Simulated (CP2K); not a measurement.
# HF/3-21G run of C3H3N (E-propargylimine)

Aim: the vertical electron affinity of C3H3N (E-propargylimine) at HF/3-21G, from 2 runs. 

Program for the calculation: CP2K 2026.2.

1 further run of the same task is left out (it didn't finish).

### Step 1. Starting point

The species is C3H3N (7 atoms), meant as a singlet with charge 0. SMILES: `[H]/N=C/C#C`. The coordinates come from a PBE0-D4/def2-TZVP relaxation.

Bond lengths: N2–C3 1.269 Å, C3–C4 1.429 Å, C4–C5 1.201 Å, H1–N2 1.019 Å, C3–H6 1.096 Å, C5–H7 1.065 Å. Angles: N2–C3–C4 121.8°, C3–C4–C5 176.6°, N2–C3–H6 123.7°, C4–C3–H6 114.5°, H1–N2–C3 110.0°, C4–C5–H7 178.7°.

### Step 2. The energy at HF/3-21G

Input file run.inp:

```
&GLOBAL
   PROJECT_NAME run
   RUN_TYPE ENERGY
   PRINT_LEVEL MEDIUM
&END

&FORCE_EVAL
   METHOD QUICKSTEP
   &DFT
      BASIS_SET_FILE_NAME ./3_21g.basis
      POTENTIAL_FILE_NAME POTENTIAL
      &QS
         METHOD GAPW
         EPS_DEFAULT 1.0E-10
      &END
      ! real-space grids
      &MGRID
         CUTOFF 280
         REL_CUTOFF 50
         NGRIDS 4
      &END
      &POISSON
         PERIODIC NONE
         POISSON_SOLVER WAVELET
      &END
      &SCF
         SCF_GUESS ATOMIC
         EPS_SCF 1.0E-07
         MAX_SCF 100
         ADDED_MOS 10
         &DIAGONALIZATION
            ALGORITHM STANDARD
         &END
         &MIXING
            METHOD DIRECT_P_MIXING
            ALPHA 0.4
         &END
      &END
      ! functional
      &XC
         &XC_FUNCTIONAL NONE
         &END
         ! exact exchange
         &HF
            FRACTION 1
            &SCREENING
               EPS_SCHWARZ 1.0E-10
            &END
            &MEMORY
               MAX_MEMORY 1050
            &END
         &END
      &END
      &PRINT
         &MOMENTS
            PERIODIC F
            REFERENCE COM
            MAX_MOMENT 1
         &END
         &MO ON
            ENERGIES T
            OCCUPATION_NUMBERS T
            NDIGITS 6
            &EACH
               QS_SCF 0
            &END
            ADD_LAST NUMERIC
         &END
         &LOWDIN ON
         &END
         &HIRSHFELD OFF
         &END
      &END
   &END
   ! atoms, cell and kinds
   &SUBSYS
      ! vacuum box
      &CELL
         ABC 14 14 14
         PERIODIC NONE
      &END
      &COORD
         H      0.841710    -2.014980     1.203370
         N      0.102900    -1.529480     0.695820
         C      0.496610    -0.371020     0.360310
         C     -0.343680     0.528040    -0.365300
         C     -0.996310     1.332180    -0.974190
         H      1.491240     0.025700     0.594490
         H     -1.592480     2.029580    -1.514510
      &END
      &TOPOLOGY
         &CENTER_COORDINATES
         &END
      &END
      &KIND H
         BASIS_SET 3-21G
         POTENTIAL ALL
         LEBEDEV_GRID 194
         RADIAL_GRID 100
      &END
      &KIND N
         BASIS_SET 3-21G
         POTENTIAL ALL
         LEBEDEV_GRID 194
         RADIAL_GRID 100
      &END
      &KIND C
         BASIS_SET 3-21G
         POTENTIAL ALL
         LEBEDEV_GRID 194
         RADIAL_GRID 100
      &END
   &END
&END
```

On the command line:

```
$ OMP_NUM_THREADS=1 cp2k.psmp -i run.inp -o run.out
```

Output:

```text
CP2K| version string:                                       CP2K version 2026.2
[...]
 GLOBAL| Method name                                                        CP2K
[...]
 GLOBAL| Run type                                                         ENERGY
[...]
 DFT| Spin restricted Kohn-Sham (RKS) calculation                            RKS
 DFT| Multiplicity                                                             1
[...]
 DFT| Charge                                                                   0
[...]
 QS| Method:                                                                GAPW
[...]
 QS| Density cutoff [a.u.]:                                                140.0
[...]
 QS| Relative density cutoff [a.u.]:                                        25.0
[...]
                             - Atoms:                                          7
[...]
                             - Spherical basis functions:                     42
[...]
 Number of electrons:                                                         28
[...]
     1 P_Mix/Diag. 0.40E+00    2.2     0.77601188      -170.0476155816 -1.70E+02
[...]
    25 DIIS/Diag.  0.11E-06    1.5     0.00000002      -168.7480111764  2.84E-14
  *** SCF run converged in    25 steps ***
[...]
  Overlap energy of the core charge distribution:               0.00007164185659
  Self energy of the core charge distribution:               -139.36923847694641
  Core Hamiltonian energy:                                    -27.48357363860196
  Hartree energy:                                              53.89065696037364
  Exchange-correlation energy:                                  0.00000000000000
  Hartree-Fock Exchange energy:                               -23.01877755508772
[...]
                     Mulliken Population Analysis
 #  Atom  Element  Kind  Atomic population                           Net charge
       1     H        1          0.703279                              0.296721
       2     N        2          7.551548                             -0.551548
       3     C        3          5.881512                              0.118488
       4     C        3          6.105892                             -0.105892
       5     C        3          6.351246                             -0.351246
       6     H        1          0.759994                              0.240006
       7     H        1          0.646529                              0.353471
 # Total charge                             28.000000                 -0.000000
[...]
  Dipole moment [Debye]
    X=  0.1845239E+01 Y=  0.1172700E+01 Z=  0.2476281E+00  Total=      2.2003304
 ENERGY| Total FORCE_EVAL ( QS ) energy [hartree]           -168.748011176394272
[...]
```

Run time: 40 s. Hardware: 1 thread of Arm Neoverse V1, shared host; peak memory 0.99 GiB.

### Step 3. The doublet anion, same level

Input file qs.inp:

```
&FORCE_EVAL
  METHOD QS
  &DFT
    BASIS_SET_FILE_NAME ./3_21g.basis
    POTENTIAL_FILE_NAME POTENTIAL
    CHARGE -1
    MULTIPLICITY 2
    SPIN_POLARIZED T
    &QS
      METHOD GAPW
      EPS_DEFAULT 1.0E-10
    &END QS
    &MGRID
      CUTOFF 280
      REL_CUTOFF 50
      NGRIDS 4
    &END MGRID
    &POISSON
      PERIODIC NONE
      POISSON_SOLVER WAVELET
    &END POISSON
    &SCF
      SCF_GUESS ATOMIC
      EPS_SCF 1.0E-06
      MAX_SCF 50
      &OT ON
        MINIMIZER CG
        PRECONDITIONER FULL_SINGLE_INVERSE
      &END OT
      &OUTER_SCF
        EPS_SCF 1.0E-06
        MAX_SCF 5
      &END OUTER_SCF
    &END SCF
    &XC
      &XC_FUNCTIONAL NONE
      &END XC_FUNCTIONAL
      &HF
        FRACTION 1
        &SCREENING
          EPS_SCHWARZ 1.0E-10
          SCREEN_ON_INITIAL_P F
        &END SCREENING
        &INTERACTION_POTENTIAL
          POTENTIAL_TYPE COULOMB
        &END INTERACTION_POTENTIAL
        &MEMORY
          MAX_MEMORY 1050
        &END MEMORY
      &END HF
    &END XC
    &PRINT
      &MOMENTS
        PERIODIC F
        REFERENCE COM
        MAX_MOMENT 1
      &END MOMENTS
      &MO_CUBES
        NLUMO 5
        NHOMO -1
        WRITE_CUBE F
      &END MO_CUBES
      &LOWDIN ON
      &END LOWDIN
      &HIRSHFELD OFF
      &END HIRSHFELD
      &MO_MOLDEN ON
        NDIGITS 8
        NLUMO 5
      &END MO_MOLDEN
    &END PRINT
  &END DFT
  &SUBSYS
    &CELL
      ABC [angstrom] 14 14 14
      PERIODIC NONE
    &END CELL
    &COORD
      H      0.841710    -2.014980     1.203370
      N      0.102900    -1.529480     0.695820
      C      0.496610    -0.371020     0.360310
      C     -0.343680     0.528040    -0.365300
      C     -0.996310     1.332180    -0.974190
      H      1.491240     0.025700     0.594490
      H     -1.592480     2.029580    -1.514510
    &END COORD
    &TOPOLOGY
      &CENTER_COORDINATES
      &END CENTER_COORDINATES
    &END TOPOLOGY
    &KIND H
      BASIS_SET 3-21G
      POTENTIAL ALL
      LEBEDEV_GRID 194
      RADIAL_GRID 100
    &END KIND
    &KIND N
      BASIS_SET 3-21G
      POTENTIAL ALL
      LEBEDEV_GRID 194
      RADIAL_GRID 100
    &END KIND
    &KIND C
      BASIS_SET 3-21G
      POTENTIAL ALL
      LEBEDEV_GRID 194
      RADIAL_GRID 100
    &END KIND
  &END SUBSYS
&END FORCE_EVAL

&GLOBAL
  PROJECT_NAME qs
  RUN_TYPE ENERGY
  PRINT_LEVEL MEDIUM
&END GLOBAL
```

On the command line:

```
$ OMP_NUM_THREADS=1 cp2k.psmp -i qs.inp -o qs.out
```

Output:

```text
CP2K| version string:                                       CP2K version 2026.2
[...]
 GLOBAL| Method name                                                        CP2K
[...]
 GLOBAL| Run type                                                         ENERGY
[...]
 DFT| Spin unrestricted (spin-polarized) Kohn-Sham calculation               UKS
 DFT| Multiplicity                                                             2
[...]
 DFT| Charge                                                                  -1
[...]
 QS| Method:                                                                GAPW
[...]
 QS| Density cutoff [a.u.]:                                                140.0
[...]
 QS| Relative density cutoff [a.u.]:                                        25.0
[...]
                             - Atoms:                                          7
[...]
                             - Spherical basis functions:                     42
[...]
 Number of electrons:                                                         15
[...]
     1 OT CG       0.80E-01    2.5     0.37743865      -157.1628898426 -1.57E+02
[...]
    41 OT CG       0.65E-01    2.0     0.00000092      -168.6723758473 -5.06E-11
  *** SCF run converged in    41 steps ***
[...]
  Overlap energy of the core charge distribution:               0.00007164185659
  Self energy of the core charge distribution:               -139.36923847694641
  Core Hamiltonian energy:                                    -26.88440311179185
  Hartree energy:                                              53.66676348203644
  Exchange-correlation energy:                                  0.00000000000000
  Hartree-Fock Exchange energy:                               -23.39008146824722
[...]
                     Mulliken Population Analysis
 #  Atom  Element  Kind  Atomic population (alpha,beta) Net charge  Spin moment
       1     H        1         0.391834     0.441238     0.166927    -0.049404
       2     N        2         4.181770     3.538314    -0.720084     0.643456
       3     C        3         3.161304     2.911006    -0.072310     0.250298
       4     C        3         2.814332     3.253005    -0.067337    -0.438673
       5     C        3         3.647188     2.961651    -0.608839     0.685537
       6     H        1         0.441798     0.478801     0.079401    -0.037003
       7     H        1         0.361773     0.415985     0.222242    -0.054212
 # Total charge and spin       15.000000    14.000000    -1.000000     1.000000
[...]
  Dipole moment [Debye]
    X=  0.1101801E+01 Y=  0.1292579E+01 Z= -0.1054300E+00  Total=      1.7017178
[...]
 HOMO - LUMO gap [eV] :   13.791203
 ENERGY| Total FORCE_EVAL ( QS ) energy [hartree]           -168.672375847280023
[...]
```

Wall time 5.4 min (1 thread of Arm Neoverse V1, shared host); peak memory 1.1 GiB.

### Step 4. Results

Level: HF/3-21G.

| quantity | value |
| --- | --- |
| singlet C3H3N: total energy | -168.74801 Eh |
| singlet C3H3N: dipole moment | 2.20 D |
| singlet C3H3N: HOMO energy | -10.43 eV |
| singlet C3H3N: LUMO energy | 3.12 eV |
| singlet C3H3N: HOMO–LUMO gap | 13.54 eV |
| doublet anion: total energy | -168.67238 Eh |
| doublet anion: HOMO energy (highest over α and β) | 1.05 eV |
| doublet anion: LUMO energy (lowest over α and β) | 11.42 eV |
| doublet anion: ⟨S²⟩ | 0.817 |
| vertical electron affinity (to the doublet anion) | -2.058 eV |

The anion lies 2.06 eV (47 kcal/mol) above the neutral: the electron isn't bound at this level, and such a value depends on the basis. Without diffuse functions anions come out too high. Hartree–Fock misses the correlation that binds many anions. The HOMO (doublet anion) lies at positive energy, 1.05 eV: the electron is unbound at this level or held by a compact basis; values depend on the basis.
